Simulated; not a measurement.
Input file for the program: R-wB97X-V/def2-TZVPPD on C2H2 (SMILES C#C). Files ending in .json are basis or fitting sets from the Basis Set Exchange.

Input:
```yaml
crystal:
  periodic: [false, false, false]
  atoms:
    - {symbol: C, position_ang: [0.59922706, 0.01699189, -0.69717942]}
    - {symbol: C, position_ang: [-0.35211841, -0.06359447, 0.02537379]}
    - {symbol: H, position_ang: [1.43727515, 0.08577140, -1.34713562]}
    - {symbol: H, position_ang: [-1.18549028, -0.13471466, 0.68289286]}
basis:
  gaussian:
    orbitals: def2-TZVPPD.json
hamiltonian:
  xc: {name: wB97X-V}
scf: {lower_state_search: off}
```

Output:

```
WARN dft: RAYON_NUM_THREADS=1 ignored (pool sized by the plan → 1); use --threads N
Functional definition: wB97X-V
these checks for a lower state are left out or cut short: stability, starts, cluster_reference, orbital_swaps, neighbouring_geometries, increment
integrals: 0.02 GiB planned
466 factors; their error is unknown
integrals: 0.06 GiB planned
146 factors; integrals over basis functions are off by at most 3.4e-5 eV
mean field: 0.31 GiB planned
mean field evaluation 1: about -2102.2705 eV, gradient 3.0e1 eV
mean field evaluation 2: about -2103.6819 eV, gradient 1.7e1 eV
mean field evaluation 4: about -2104.3291 eV, gradient 7.7e-2 eV
mean field evaluation 8: about -2104.3274 eV, gradient 2.4e-3 eV
mean field -2104.32743842 eV, -77.3326069976 hartree, gradient 8.7e-6 eV, S^2 0.000000; 0 other end points of the search recorded, 0 dependent functions left out
reference -2104.32743713 eV, -77.3326069500 hartree; 7, 7 occupied and 101, 101 virtual orbitals, 466 factors
Total energy: -2104.32743713 eV, -77.3326069500 hartree
Checks for a lower state left out: stability, starts, cluster_reference, orbital_swaps, neighbouring_geometries, increment
```

The calculation finished and met its thresholds.

Cost: around 0.5 core-seconds (rough).
